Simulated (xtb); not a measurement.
# C4H7S− (SMILES C/C=C(/C)[S-]): GFN1-xTB

What is the vertical singlet–triplet gap of C4H7S− at GFN1-xTB? 

The results are computed with xtb 6.7.1.

4 further runs of the same task are left out: 4 set aside as unsound or not needed.

### 1 The system as given

C4H7S−: 12 atoms, total charge -1, spin state singlet. SMILES: `C/C=C(/C)[S-]`. Geometry: relaxed at GFN2-xTB.

Bond lengths: C1–C2 1.499 Å, C2–C3 1.346 Å, C3–C4 1.515 Å, C3–S5 1.715 Å, C1–H6 1.094 Å, C1–H7 1.092 Å, C1–H8 1.094 Å, C2–H9 1.087 Å, C4–H10 1.094 Å, C4–H11 1.094 Å, C4–H12 1.089 Å. Some angles: C1–C2–C3 123.2°, C2–C3–C4 119.6°, C2–C3–S5 123.8°, C4–C3–S5 116.7°, C1–C2–H9 117.2°, C3–C2–H9 119.6°, C2–C1–H6 110.7°, C2–C1–H7 111.4°, C2–C1–H8 110.7°, C3–C4–H10 110.8°.

### 2 Energy and gradient at GFN1-xTB

mol.coord

```
$coord
     -0.530880760191      2.111466588089      2.958687501543  c
     -0.141710562086     -0.130485588905      1.270425079063  c
      0.152160747555      0.057145318009     -1.248995584810  c
      0.528461910752     -2.313723975208     -2.807433822528  c
      0.120659013057      2.867980647561     -2.862160291097  s
      1.065786637028      3.416908292242      2.819906014950  h
     -0.749862223513      1.539900024435      4.929671849528  h
     -2.208315051976      3.173530464652      2.385117828196  h
     -0.098511422877     -1.981094382751      2.162999419508  h
     -1.139429264104     -3.531104441953     -2.706409063905  h
      2.150111487338     -3.399031483103     -2.125639534024  h
      0.851529489018     -1.811491463066     -4.776188293685  h
$end
```

Command:

```console
$ xtb mol.coord --json -c -1 -u 0 --gfn1 --grad > xtb.out 2> xtb.err
```

What it wrote:

```text
* xtb version 6.7.1
[...]
[WARNING] Please study the warnings concerning your input carefully
-1- prog_main_parseArguments: The use of '--gfn1' is discouraged, please use '--gfn 1' next time
########################################################################
[...]
          :  # basis functions                  40          :
[...]
          :  # electrons                        30          :
[...]
          :  Hamiltonian                  GFN1-xTB          :
[...]
          :  net charge                         -1          :
          :  unpaired electrons                  0          :
[...]
   *** convergence criteria satisfied after 9 iterations ***
[...]
         ::                     SUMMARY                     ::
         :::::::::::::::::::::::::::::::::::::::::::::::::::::
         :: total energy             -16.100986496987 Eh    ::
         :: gradient norm              0.032917035806 Eh/a0 ::
         :: HOMO-LUMO gap              3.331396208238 eV    ::
         ::.................................................::
         :: SCC energy               -16.297394715932 Eh    ::
         :: -> electrostatic           0.135801112343 Eh    ::
         :: repulsion energy           0.200805257436 Eh    ::
         :: dispersion energy         -0.004397038492 Eh    ::
         :: halogen bond corr.         0.000000000000 Eh    ::
         :: add. restraining           0.000000000000 Eh    ::
         :: total charge              -1.000000000000 e     ::
         :::::::::::::::::::::::::::::::::::::::::::::::::::::
[...]
        15        2.0000           -0.1198058              -3.2601 (HOMO)
        16                          0.0026208               0.0713 (LUMO)
[...]
     #   Z sym  total        # sym  WBO       # sym  WBO       # sym  WBO
 ---------------------------------------------------------------------------
     1   6 c    3.993 --     2 c    1.019     7 h    0.991     8 h    0.978
                             6 h    0.978
     2   6 c    3.896 --     3 c    1.666     1 c    1.019     9 h    0.970
                             5 s    0.201
     3   6 c    3.976 --     2 c    1.666     5 s    1.270     4 c    0.995
     4   6 c    3.986 --     3 c    0.995    12 h    0.986    11 h    0.982
                            10 h    0.981
     5  16 s    1.654 --     3 c    1.270     2 c    0.201
     6   1 h    1.035 --     1 c    0.978
     7   1 h    1.014 --     1 c    0.991
     8   1 h    1.037 --     1 c    0.978
     9   1 h    1.003 --     2 c    0.970
    10   1 h    1.018 --     4 c    0.981
[...]
          | TOTAL ENERGY              -16.100986496987 Eh   |
          | GRADIENT NORM               0.032917035806 Eh/α |
          | HOMO-LUMO GAP               3.331396208238 eV   |
           -------------------------------------------------
[...]
```

Standard error:

```text
normal termination of xtb
```

It took 0.038 s on 1 thread of Intel Xeon 6975P-C (Granite Rapids), shared host.

### 3 The triplet: energy and one-electron properties at GFN1-xTB

struc.xyz

```xyz
12

C     -0.280930     1.117340     1.565670
C     -0.074990    -0.069050     0.672280
C      0.080520     0.030240    -0.660940
C      0.279650    -1.224370    -1.485630
S      0.063850     1.517670    -1.514590
H      0.563990     1.808150     1.492230
H     -0.396810     0.814880     2.608670
H     -1.168590     1.679360     1.262150
H     -0.052130    -1.048350     1.144610
H     -0.602960    -1.868580    -1.432170
H      1.137790    -1.798690    -1.124840
H      0.450610    -0.958600    -2.527450
```

Command:

```console
$ xtb --vfukui -c -1 -u 2 --gfn 1 --cma -- struc.xyz | tee run.log
```

What it wrote:

```text
* xtb version 6.7.1
[...]
          :  # basis functions                  40          :
[...]
          :  # electrons                        30          :
[...]
          :  Hamiltonian                  GFN1-xTB          :
[...]
          :  net charge                         -1          :
          :  unpaired electrons                  2          :
[...]
   *** convergence criteria satisfied after 10 iterations ***
[...]
         ::                     SUMMARY                     ::
         :::::::::::::::::::::::::::::::::::::::::::::::::::::
         :: total energy             -15.962809039858 Eh    ::
         :: gradient norm              0.188021877675 Eh/a0 ::
         :: HOMO-LUMO gap              0.980752612308 eV    ::
         ::.................................................::
         :: SCC energy               -16.159217258808 Eh    ::
         :: -> electrostatic           0.120811333619 Eh    ::
         :: repulsion energy           0.200805257441 Eh    ::
         :: dispersion energy         -0.004397038492 Eh    ::
         :: halogen bond corr.         0.000000000000 Eh    ::
         :: add. restraining           0.000000000000 Eh    ::
         :: total charge              -1.000000000000 e     ::
         :::::::::::::::::::::::::::::::::::::::::::::::::::::
[...]
        16        1.0000            0.0174059               0.4736 (HOMO)
        17                          0.0534478               1.4544 (LUMO)
[...]
     #   Z sym  total        # sym  WBO       # sym  WBO       # sym  WBO
 ---------------------------------------------------------------------------
     1   6 C    3.990 --     2 C    1.026     7 H    0.991     8 H    0.973
                             6 H    0.972
     2   6 C    3.464 --     3 C    1.226     1 C    1.026     9 H    0.971
                             5 S    0.173
     3   6 C    3.562 --     5 S    1.282     2 C    1.226     4 C    0.998
     4   6 C    3.980 --     3 C    0.998    12 H    0.988    11 H    0.979
                            10 H    0.978
     5  16 S    1.612 --     3 C    1.282     2 C    0.173
     6   1 H    1.041 --     1 C    0.972
     7   1 H    1.015 --     1 C    0.991
     8   1 H    1.042 --     1 C    0.973
     9   1 H    1.004 --     2 C    0.971
    10   1 H    1.022 --     4 C    0.978
[...]
          | TOTAL ENERGY              -15.962809039858 Eh   |
          | GRADIENT NORM               0.188021877675 Eh/α |
          | HOMO-LUMO GAP               0.980752612308 eV   |
           -------------------------------------------------
[...]
```

Standard error:

```text
normal termination of xtb
```

It took 0.05 s on 1 thread of Intel Xeon 6975P-C (Granite Rapids), shared host.

Atomic charges (e):

| atom | Mulliken | CM5 |
| --- | --- | --- |
| C1 | -0.054 | -0.199 |
| C2 | -0.181 | -0.239 |
| C3 | -0.097 | -0.098 |
| C4 | -0.078 | -0.220 |
| S5 | -0.396 | -0.418 |
| H6 | -0.016 | +0.036 |
| H7 | -0.035 | +0.017 |
| H8 | -0.016 | +0.037 |
| H9 | -0.040 | +0.017 |
| H10 | -0.032 | +0.020 |
| H11 | -0.031 | +0.021 |
| H12 | -0.025 | +0.029 |

### 4 Outcome

At GFN1-xTB:

```
                                        quantity          value
                           singlet: total energy   -16.10099 Eh
                            singlet: HOMO energy       -3.26 eV
                            singlet: LUMO energy        0.07 eV
                          singlet: HOMO–LUMO gap        3.33 eV
                      singlet: dispersion energy  -11.54 kJ/mol
               singlet: largest force on an atom     1.281 eV/Å
                           triplet: total energy   -15.96281 Eh
            triplet: HOMO energy (partly filled)        0.47 eV
                            triplet: LUMO energy        1.45 eV
                      triplet: dispersion energy  -11.54 kJ/mol
vertical energy of the triplet above the singlet       3.760 eV
```

**Reading.** The method runs without spin polarisation, so open shells lack the exchange term that lowers high spin: such gaps come out too high and can have the wrong sign. The largest force (singlet) is 1.28 eV/Å: the shape isn't a stationary point for this species at this level. At this shape the triplet lies 3.76 eV (363 kJ/mol) above the singlet. For an anion a state so high probably lies above electron detachment. Mulliken charges (triplet) run from -0.40 on S5 to -0.02 on H8. The HOMO (triplet) lies at positive energy, 0.47 eV: the electron is unbound at this level or held by a compact basis; values depend on the basis.
